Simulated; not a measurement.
# PNH2+ (quartet): inputs that go wrong

3 inputs are run for PNH2+ (quartet) as typed; the log has to tell whether the result can be used and what must change.

Method: the settings change from run to run; program: unnamed code, Gaussian basis.

25 further runs of the same task are left out: 1 for a mislabelled method, 8 that didn't finish, 16 set aside as unsound or not needed.

**1. What is computed**

The geometry is a PBE0/def2-TZVP stationary point (not a proven minimum) of the parent state, kept for this charge and spin.

4 atoms, charge 1, spin multiplicity 4.

Atoms are counted from 1 here; the program's logs count them from 0.

Bond lengths: N1–P2 1.682 Å, N1–H3 1.006 Å, N1–H4 1.006 Å. Angles: P2–N1–H3 122.7°, P2–N1–H4 122.7°, H3–N1–H4 114.7°.

**2. Attempt 1**

Contents of in.yaml:

```yaml
crystal:
  periodic: [false, false, false]
  atoms:
    - {symbol: N, position_ang: [0.000000, 0.000000, 1.085170]}
    - {symbol: P, position_ang: [0.000000, 0.000000, -0.596692]}
    - {symbol: H, position_ang: [0.000000, 0.847233, 1.628141]}
    - {symbol: H, position_ang: [0.000000, -0.847233, 1.628141]}
basis:
  gaussian: {orbitals: cc-pVTZ-DK, fitting: {mean_field: def2-universal-jkfit}}
total_charge: 1
magnetization: {spin_polarized: false, initial_magnetization: 3}
correlation: {method: sc_nevpt2, electrons: outside_noble_gas, active_space: {window: {electrons: 5, orbitals: 5}, states: [{multiplicity: 4, weights: [1, 1]}], root: 5}}
```

Started as:

```
dft run in.yaml --threads 1 --pin off --events-out ev --progress --plain --max-ram 2393MiB
```

The program printed:

```text
Error: the active space averages no state 5, counted from zero
```

Wall time 0.03 s (1 thread of Intel Xeon 6975P-C, shared host).

What is wrong: The run was refused. The root asked for lies beyond the states averaged. Fix: average more states or name a lower root.

**3. Attempt 2**

Contents of in.yaml:

```yaml
crystal:
  periodic: [false, false, false]
  atoms:
    - {symbol: N, position_ang: [0.000000, 0.000000, 1.085170]}
    - {symbol: P, position_ang: [0.000000, 0.000000, -0.596692]}
    - {symbol: H, position_ang: [0.000000, 0.847233, 1.628141]}
    - {symbol: H, position_ang: [0.000000, -0.847233, 1.628141]}
basis:
  gaussian: {orbitals: cc-pVDZ}
total_charge: 1
magnetization: {spin_polarized: false, initial_magnetization: 3}
hamiltonian: {xc: pbe}
correlation: {method: fic_mrcisd_q, electrons: outside_noble_gas, active_space: {window: {electrons: 5, orbitals: 5}}}
```

Same command.

The program printed:

```text
Error: invalid value for `correlation.active_space`: it starts from restricted Hartree–Fock orbitals; set hamiltonian.xc: hf without magnetization.spin_polarized
```

Run time: 0.03 s. Hardware: 1 thread of Intel Xeon 6975P-C, shared host.

Diagnosis: The run was refused. An active space is asked on a functional's orbitals. To mend it, start from Hartree-Fock.

**4. Attempt 3**

Contents of in.yaml:

```yaml
crystal:
  periodic: [false, false, false]
  atoms:
    - {symbol: N, position_ang: [0.000000, 0.000000, 1.085170]}
    - {symbol: P, position_ang: [0.000000, 0.000000, -0.596692]}
    - {symbol: H, position_ang: [0.000000, 0.847233, 1.628141]}
    - {symbol: H, position_ang: [0.000000, -0.847233, 1.628141]}
basis:
  gaussian: {orbitals: def2-mTZVP}
total_charge: 1
magnetization: {spin_polarized: false, initial_magnetization: 3}
correlation: {method: ccsd_t, electrons: outside_noble_gas}
charge: 1
output: {forces: true}
```

Same command.

The program printed:

```text
Error: YAML parse error: error: line 13 column 1: unknown field `charge`, expected one of crystal, accuracy, basis, kpoints, hamiltonian, magnetization, projection, total_charge, correlation, batch, efield, external_charges, scf, relax, neb, saddle, md, ramp, phonons, dielectric, real_time, elastic, magnetic_configurations, gw, evaluate, workflow, output, checkpoint, execution
  --> <input>:13:1
   |
11 | magnetization: {spin_polarized: false, initial_magnetization: 3}
12 | correlation: {method: ccsd_t, electrons: outside_noble_gas}
13 | charge: 1
   | ^ unknown field `charge`, expected one of crystal, accuracy, basis, kpoints, hamiltonian, magnetization, projection, total_charge, correlation, batch, efield, external_charges, scf, relax, neb, saddle, md, ramp, phonons, dielectric, real_time, elastic, magnetic_configurations, gw, evaluate, workflow, output, checkpoint, execution
14 | output: {forces: true}
   |
```

Wall time 0.03 s (1 thread of Intel Xeon 6975P-C, shared host).

Diagnosis: The run was refused. The input holds a key that the program doesn't read here. Cure: remove it or spell it as the reference does.

**5. Summary**

| attempt | level | ended | cause | time |
| --- | --- | --- | --- | --- |
| 1 | NEVPT2(5,5)/cc-pVTZ-DK | refused | the root asked for lies beyond the states averaged | 0.03 s |
| 2 | MRCISD+Q(5,5)/cc-pVDZ | refused | an active space is asked on a functional's orbitals | 0.03 s |
| 3 | CCSD(T) on ROHF/def2-mTZVP | refused | the input holds a key that the program doesn't read here | 0.03 s |

3 refused.
